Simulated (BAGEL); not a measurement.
# UHF/STO-3G (density fitting with qzvpp-jkfit) run of CH3FSi (SMILES F[C][SiH3])

Aim: the energy change on altering one bond length of CH3FSi at UHF/STO-3G (density fitting with qzvpp-jkfit), from 2 runs. 

The results are computed with BAGEL 1.2.2.

3 further runs of the same task are left out: 1 that didn't finish, 2 set aside as unsound or not needed.

## 1. The molecule

CH3FSi has 6 atoms, charge 0, and is taken as a triplet. SMILES: `F[C][SiH3]`. Geometry: relaxed at GFN2-xTB.

Bond lengths: F1–C2 1.318 Å, C2–Si3 1.844 Å, Si3–H4 1.469 Å, Si3–H5 1.456 Å, Si3–H6 1.470 Å. Angles: F1–C2–Si3 128.5°, C2–Si3–H4 110.9°, C2–Si3–H5 103.6°, C2–Si3–H6 110.8°, H4–Si3–H5 111.6°, H4–Si3–H6 108.3°, H5–Si3–H6 111.7°.

## 2. The energy at UHF/STO-3G (density fitting with qzvpp-jkfit)

Contents of input.json:

```json
{ "bagel": [

{
  "title": "molecule",
  "basis": "sto-3g",
  "df_basis": "qzvpp-jkfit",
  "angstrom": true,
  "geometry": [
    { "atom": "F", "xyz": [    0.224090,   -1.972460,    1.187430 ] },
    { "atom": "C", "xyz": [    0.716820,   -1.061660,    0.372510 ] },
    { "atom": "Si", "xyz": [   -0.092860,    0.468300,   -0.264490 ] },
    { "atom": "H", "xyz": [   -1.296310,    0.138890,   -1.040580 ] },
    { "atom": "H", "xyz": [    0.933630,    1.077090,   -1.098720 ] },
    { "atom": "H", "xyz": [   -0.485360,    1.349840,    0.843840 ] }
  ]
},
{
  "title": "uhf",
  "nopen": 2
},
{
  "title": "print",
  "file": "orbitals.molden",
  "orbitals": true
}

]}
```

On the command line:

```bash
$ BAGEL_NUM_THREADS=1 BAGEL input.json > input.out
```

Log:

```text
* using 1 threads per process

  ===============================================================
  ===============================================================

  *** Geometry ***

  { "atom" : "F", "xyz" : [      0.423469,     -3.727409,      2.243917 ] },
  { "atom" : "C", "xyz" : [      1.354593,     -2.006247,      0.703942 ] },
  { "atom" : "Si", "xyz" : [     -0.175480,      0.884959,     -0.499814 ] },
  { "atom" : "H", "xyz" : [     -2.449671,      0.262464,     -1.966411 ] },
  { "atom" : "H", "xyz" : [      1.764305,      2.035405,     -2.076280 ] },
  { "atom" : "H", "xyz" : [     -0.917197,      2.550828,      1.594626 ] },

  Number of auxiliary basis functions:      334

  Since a DF basis is specified, we compute 2- and 3-index integrals:
    o Being stored without compression. Storage requirement is 0.001 GB

  Number of basis functions:       22
  Number of electrons      :       32

    * METHOD: MOLECULE                             0.07

  *** Open-shell HF ***

  === Nuclear Repulsion ===
    92.5014363361

      * DIIS with orbital gradients will be used.

  === UHF iteration (sto-3g) ===
      0       -422.63569082          0.02654439           0.01
      1       -422.68389330          0.00900865           0.01
      2       -422.69291648          0.00497346           0.01
      3       -422.69579366          0.00235055           0.01
      4       -422.69695988          0.00040131           0.01
      5       -422.69703519          0.00008509           0.01
      6       -422.69704447          0.00003000           0.01
      7       -422.69704631          0.00001338           0.01
      8       -422.69704667          0.00000616           0.01
      9       -422.69704674          0.00000164           0.01
     10       -422.69704674          0.00000051           0.01
     11       -422.69704674          0.00000014           0.01
     12       -422.69704674          0.00000005           0.01
     13       -422.69704674          0.00000002           0.01
     14       -422.69704674          0.00000001           0.01
    * SCF iteration converged.

    * S^2 (UHF) is 2.0123

    * Permanent dipole moment:
           (    0.063568,    -0.367745,     0.211937) a.u.

    * METHOD: UHF                                  0.25

    * METHOD: PRINT                                0.00

  ===============================================================
```

Run time: 0.48 s. Hardware: 1 thread of Arm Neoverse V2, shared host.

## 3. The distorted shape at the same level

Contents of input.json:

```json
{ "bagel" : [

{
  "title" : "molecule",
  "basis" : "sto-3g",
  "df_basis" : "qzvpp-jkfit",
  "angstrom" : "true",
  "geometry" : [
    { "atom" : "F", "xyz" : [    0.585115,   -1.873640,    1.420251 ] },
    { "atom" : "C", "xyz" : [    1.077845,   -0.962840,    0.605331 ] },
    { "atom" : "Si", "xyz" : [    0.268165,    0.567120,   -0.031669 ] },
    { "atom" : "H", "xyz" : [   -1.296310,    0.138890,   -1.040580 ] },
    { "atom" : "H", "xyz" : [    1.294655,    1.175910,   -0.865899 ] },
    { "atom" : "H", "xyz" : [   -0.124335,    1.448660,    1.076661 ] }
  ]
},
{
  "title" : "uhf",
  "nopen" : 2
},
{
  "title" : "print",
  "file" : "orbitals.molden",
  "orbitals" : "true"
}

]}
```

On the command line:

```bash
$ BAGEL_NUM_THREADS=1 BAGEL input.json > input.out
```

Log:

```text
* using 1 threads per process

  ===============================================================
  ===============================================================

  *** Geometry ***

  { "atom" : "F", "xyz" : [      1.105707,     -3.540666,      2.683885 ] },
  { "atom" : "C", "xyz" : [      2.036832,     -1.819504,      1.143910 ] },
  { "atom" : "Si", "xyz" : [      0.506758,      1.071701,     -0.059846 ] },
  { "atom" : "H", "xyz" : [     -2.449671,      0.262464,     -1.966411 ] },
  { "atom" : "H", "xyz" : [      2.446543,      2.222148,     -1.636312 ] },
  { "atom" : "H", "xyz" : [     -0.234959,      2.737571,      2.034594 ] },

  Number of auxiliary basis functions:      334

  Since a DF basis is specified, we compute 2- and 3-index integrals:
    o Being stored without compression. Storage requirement is 0.001 GB

  Number of basis functions:       22
  Number of electrons      :       32

    * METHOD: MOLECULE                             0.06

  *** Open-shell HF ***

  === Nuclear Repulsion ===
    91.0444478884

      * DIIS with orbital gradients will be used.

  === UHF iteration (sto-3g) ===
      0       -422.53730717          0.03060043           0.01
      1       -422.60508657          0.01088281           0.01
      2       -422.61813442          0.00562677           0.01
      3       -422.62162237          0.00298693           0.01
      4       -422.62379270          0.00057978           0.01
      5       -422.62401915          0.00017669           0.01
      6       -422.62411981          0.00011537           0.01
      7       -422.62420854          0.00009296           0.01
      8       -422.62431886          0.00006736           0.01
      9       -422.62440350          0.00003037           0.01
     10       -422.62441307          0.00001055           0.01
     11       -422.62441384          0.00000514           0.01
     12       -422.62441392          0.00000183           0.01
     13       -422.62441393          0.00000049           0.01
     14       -422.62441393          0.00000017           0.01
     15       -422.62441393          0.00000008           0.01
     16       -422.62441393          0.00000003           0.01
     17       -422.62441393          0.00000001           0.01
     18       -422.62441393          0.00000001           0.01
    * SCF iteration converged.

    * S^2 (UHF) is 2.0824

    * Permanent dipole moment:
           (   -0.026541,    -0.383385,     0.142233) a.u.

    * METHOD: UHF                                  0.27

    * METHOD: PRINT                                0.00

  ===============================================================
```

Run time: 0.48 s. Hardware: 1 thread of Arm Neoverse V2, shared host.

## 4. Summary of results

Level: UHF/STO-3G (density fitting with qzvpp-jkfit).

| quantity | value |
| --- | --- |
| first shape: total energy | -422.69705 Eh |
| first shape: dipole moment | 1.09 D |
| first shape: ⟨S²⟩ | 2.012 |
| distorted shape: total energy | -422.62441 Eh |
| distorted shape: dipole moment | 1.04 D |
| distorted shape: ⟨S²⟩ | 2.082 |
| energy change with the Si3–H4 bond stretched from 1.469 to 1.910 Å | 1.976 eV |

**Reading.** With the Si3–H4 bond stretched from 1.469 to 1.910 Å the energy rises by 1.98 eV (191 kJ/mol). The first shape isn't relaxed at this level, so the change isn't measured from a minimum. The minimal basis adds a large error of its own.
